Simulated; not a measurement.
# C5H10S (SMILES C1CCSCC1) at B3LYP/6-31G(d) (spherical functions)

What is the vertical ionisation energy of C5H10S at B3LYP/6-31G* (spherical functions)? 

Program for the calculation: unnamed code.

29 further runs of the same task are left out: 29 set aside as unsound or not needed. Runs told in other sessions of the task aren't counted.

## 1. The structure to begin with

C5H10S: 16 atoms, total charge 0, spin state singlet. SMILES: `C1CCSCC1`. The coordinates come from a PBE0-D4/def2-TZVP relaxation. This is one conformer, not always the lowest.

Bond lengths: C1–C2 1.523 Å, C2–C3 1.518 Å, C3–S4 1.805 Å, S4–C5 1.805 Å, C1–C6 1.523 Å, C5–C6 1.518 Å, C1–H7 1.094 Å, C1–H8 1.098 Å, C2–H9 1.095 Å, C2–H10 1.096 Å, C3–H11 1.092 Å, C3–H12 1.095 Å, C5–H13 1.095 Å, C5–H14 1.092 Å, C6–H15 1.096 Å, C6–H16 1.095 Å. Some angles: C1–C2–C3 112.6°, C2–C1–C6 113.2°, C2–C3–S4 112.7°, C3–S4–C5 98.0°, S4–C5–C6 112.7°, C1–C6–C5 112.6°, C1–C2–H9 109.7°, C1–C2–H10 109.5°, C3–C2–H9 109.0°, C3–C2–H10 108.9°.

## 2. A single-point energy at B3LYP/6-31G(d) (spherical functions)

The input, job.yaml:

```yaml
crystal:
  periodic: [false, false, false]
  atoms:
    - symbol: C
      position_ang: [-0.398760, -0.017830, 1.126410]
    - symbol: C
      position_ang: [1.071790, -0.296150, 0.844950]
    - symbol: C
      position_ang: [1.296880, -0.907950, -0.526420]
    - symbol: S
      position_ang: [0.739300, 0.163020, -1.867850]
    - symbol: C
      position_ang: [-0.957030, 0.410440, -1.303460]
    - symbol: C
      position_ang: [-1.031310, 0.934030, 0.119910]
    - symbol: H
      position_ang: [-0.506890, 0.391650, 2.134830]
    - symbol: H
      position_ang: [-0.950800, -0.966620, 1.117870]
    - symbol: H
      position_ang: [1.643940, 0.634730, 0.917590]
    - symbol: H
      position_ang: [1.467470, -0.976990, 1.606950]
    - symbol: H
      position_ang: [2.358650, -1.083230, -0.711850]
    - symbol: H
      position_ang: [0.786590, -1.874030, -0.605850]
    - symbol: H
      position_ang: [-1.504860, -0.533680, -1.395820]
    - symbol: H
      position_ang: [-1.401590, 1.116260, -2.008200]
    - symbol: H
      position_ang: [-2.082070, 1.099260, 0.383240]
    - symbol: H
      position_ang: [-0.531290, 1.907100, 0.167690]
basis:
  gaussian: {orbitals: 6-31G_st_-spherical.json}
magnetization: {spin_polarized: false, initial_magnetization: 0}
hamiltonian: {xc: {name: B3LYP}}
accuracy: high
output: {orbitals: {seedname: orbitals}}
```

The basis set 6-31G* is read from a file made from the Basis Set Exchange's data (not shown).

Started as:

```
$ dft run job.yaml --threads 1 --pin off --max-ram 3480MiB --events-out events.jsonl --progress --plain --runs-dir runs
```

The program printed:

```text
Warning: RAYON_NUM_THREADS=1 ignored (pool sized by the plan → 1); use --threads N
Functional definition: B3LYP
  name "B3LYP"
  parameter a0 = 0.2
  parameter ax = 0.72
  parameter ac = 0.81
  exchange = (1 - a0 - ax)*slater_x + ax*b88_x + a0*exact_x
  correlation = (1 - ac)*vwn_rpa_c + ac*lyp_c
2807 factors; integrals over basis functions are off by at most 4.1e-9 eV
mean field evaluation 1: about -16175.3013 eV, gradient 5.7e1 eV
mean field evaluation 2: about -16169.4165 eV, gradient 7.5e1 eV
mean field evaluation 4: about -16183.4994 eV, gradient 1.3e0 eV
mean field evaluation 8: about -16183.8473 eV, gradient 5.5e-2 eV
mean field evaluation 16: about -16183.8473 eV, gradient 7.2e-6 eV
mean field -16183.84730549 eV, -594.7454186711 hartree, gradient 6.4e-8 eV, S^2 0.000000; 0 other end points of the search recorded, 0 dependent functions left out
reference -16183.84734514 eV, -594.7454201283 hartree; 28, 28 occupied and 80, 80 virtual orbitals, 2807 factors
Total energy: -16183.84734514 eV, -594.7454201283 hartree
```

Run time: 19 s. Hardware: 1 thread of Arm Neoverse V1, shared host; peak memory 0.49 GiB.

## 3. The doublet cation, same level

The input, run.yaml:

```yaml
crystal:
  periodic: [false, false, false]
  atoms:
    - {symbol: C, position_ang: [-0.398760, -0.017830, 1.126410]}
    - {symbol: C, position_ang: [1.071790, -0.296150, 0.844950]}
    - {symbol: C, position_ang: [1.296880, -0.907950, -0.526420]}
    - {symbol: S, position_ang: [0.739300, 0.163020, -1.867850]}
    - {symbol: C, position_ang: [-0.957030, 0.410440, -1.303460]}
    - {symbol: C, position_ang: [-1.031310, 0.934030, 0.119910]}
    - {symbol: H, position_ang: [-0.506890, 0.391650, 2.134830]}
    - {symbol: H, position_ang: [-0.950800, -0.966620, 1.117870]}
    - {symbol: H, position_ang: [1.643940, 0.634730, 0.917590]}
    - {symbol: H, position_ang: [1.467470, -0.976990, 1.606950]}
    - {symbol: H, position_ang: [2.358650, -1.083230, -0.711850]}
    - {symbol: H, position_ang: [0.786590, -1.874030, -0.605850]}
    - {symbol: H, position_ang: [-1.504860, -0.533680, -1.395820]}
    - {symbol: H, position_ang: [-1.401590, 1.116260, -2.008200]}
    - {symbol: H, position_ang: [-2.082070, 1.099260, 0.383240]}
    - {symbol: H, position_ang: [-0.531290, 1.907100, 0.167690]}
basis:
  gaussian: {orbitals: 6-31G_st_-spherical.json}
hamiltonian: {xc: {name: B3LYP}}
total_charge: 1
magnetization: {spin_polarized: true, initial_magnetization: 1}
accuracy: high
output: {orbitals: {seedname: orbitals}}
```

The basis set 6-31G* is read from a file made from the Basis Set Exchange's data (not shown).

Started as:

```
$ dft run run.yaml --threads 1 --pin off --max-ram 3480MiB --events-out events.jsonl --progress --plain --runs-dir runs
```

The program printed, shortened:

```text
Warning: RAYON_NUM_THREADS=1 ignored (pool sized by the plan → 1); use --threads N
[... 7 set-up lines as earlier in the session ...]
2806 factors; integrals over basis functions are off by at most 4.1e-9 eV
mean field evaluation 1: about -16158.4537 eV, gradient 5.8e1 eV
mean field evaluation 2: about -16126.3675 eV, gradient 9.2e1 eV
mean field evaluation 4: about -16175.1851 eV, gradient 3.9e0 eV
mean field evaluation 8: about -16175.6057 eV, gradient 2.1e-1 eV
mean field evaluation 16: about -16175.6060 eV, gradient 2.4e-4 eV
mean field -16175.60604707 eV, -594.4425580103 hartree, gradient 7.4e-8 eV, S^2 0.753309; 0 other end points of the search recorded, 0 dependent functions left out
reference -16175.60608442 eV, -594.4425593828 hartree; 28, 27 occupied and 80, 81 virtual orbitals, 2806 factors
Total energy: -16175.60608442 eV, -594.4425593828 hartree
```

It took 34 s on 1 thread of Arm Neoverse V1, shared host; peak memory 0.69 GiB.

## 4. What came out

Level: B3LYP/6-31G* (spherical functions).

```
                                          quantity          value
                      singlet C5H10S: total energy  -594.74542 Eh
                       singlet C5H10S: HOMO energy       -5.79 eV
                       singlet C5H10S: LUMO energy        1.41 eV
                     singlet C5H10S: HOMO–LUMO gap        7.19 eV
                      doublet cation: total energy  -594.44256 Eh
doublet cation: HOMO energy (highest over α and β)      -13.50 eV
 doublet cation: LUMO energy (lowest over α and β)      -10.64 eV
                              doublet cation: ⟨S²⟩          0.753
vertical ionisation energy (to the doublet cation)       8.241 eV
```

The vertical ionisation energy comes to 8.24 eV (795 kJ/mol). The negative HOMO energy of the first species, 5.79 eV, lies 2.45 eV below that difference.
